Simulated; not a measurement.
Basis-set extrapolation for `C=C(C)F` (PBE0-D4/def2-TZVP geometry, frozen core, the Gaussian-basis code of the program). Multiplicity 1, RHF reference.

|  | def2-TZVPP | def2-QZVPP |
| --- | --- | --- |
| HF | -216.021353 | -216.031109 |
| MP2 correlation | -0.745731 | -0.801791 |
| CCSD(T) correlation | -0.804887 | not run |

Energies in hartree. Use E(X) = E(∞) + A·exp(−7.88·√X) for Hartree–Fock and E(X) = E(∞) + B·X^(−2.97) for correlation, with X = 3 and 4, and add CCSD(T) minus MP2 of the smaller set to the MP2 limit.

What is the CCSD(T) energy at the basis-set limit?

HF limit: -216.031109 + (-0.009756) × 0.13774 = -216.03245. MP2 limit: -0.801791 + (-0.056060) × 0.74074 = -0.84332. Higher-order term: -0.804887 − (-0.745731) = -0.05916. Total: -216.93493 hartree, 285.4 kJ/mol below CCSD(T)/def2-TZVPP.

Wall-clock times of runs on this molecule (9 atoms): PBE0-D4/def2-TZVPP single point, 1.4 s; PBE0-D4/def2-TZVP vibrational analysis, 53 s. They ran on 4 threads of Arm Neoverse V1. The hosts were shared with other jobs. The program was a development build.
